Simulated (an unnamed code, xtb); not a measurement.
PBE-D3(BJ) against PBE0-D3(BJ) for C2F4 (SMILES FC(F)=C(F)F), multiplicity 1. Each level is taken at its own relaxed geometries (xtb for GFN2-xTB; the unnamed code for the rest; where no basis is named, def2-TZVP; DFT functionals carry a dispersion term only where D3 is named).

The structure compared is the lowest at PBE0-D3(BJ) among those that both levels reach and that pass the checks made (modes over 15 cm⁻¹, clear bonding, no singlet with degenerate open orbitals and, where defined, T1 under 0.022 for singlets or 0.03 for open shells and <S²> within 0.1 of the pure value). Its geometry at PBE0-D3(BJ):

```xyz
6

F     -1.4175    -0.4194     0.9586
C     -0.6475     0.1193     0.0452
F     -1.2918     0.9186    -0.7693
C      0.6475    -0.1193    -0.0453
F      1.4175     0.4189    -0.9590
F      1.2918    -0.9181     0.7697
```
Charge 0, spin multiplicity 1.

| quantity | GFN2-xTB | PBE-D3(BJ) | PBE0-D3(BJ) | PBE-D3(BJ) − PBE0-D3(BJ) |
|---|---|---|---|---|
| mean C–C bond (Å) | 1.329 | 1.334 | 1.320 | +0.014 |
| mean F–C bond (Å) | 1.320 | 1.328 | 1.310 | +0.017 |
| highest mode (cm⁻¹) | 1821 | 1838 | 1942 | -104 |
| harmonic zero-point energy (kcal/mol) | 12.43 | 12.97 | 13.81 | -0.84 |

The ab initio and DFT runs are restricted. Only some starts were tried; other isomers or loose complexes may lie lower. Modes are matched by rank, not by symmetry. 

PBE0-D3(BJ) is itself an approximate functional, so these are differences between two approximations. Differences are taken before rounding.
Bonds are judged by distance (1.2 times the sum of covalent radii, 1.32 for bridging hydrogen, 1.5 where pieces are held stiffly; atoms across a flat four-ring of two O, N, S or halogen bridges, and doubly bridged s-block atoms, are not joined).
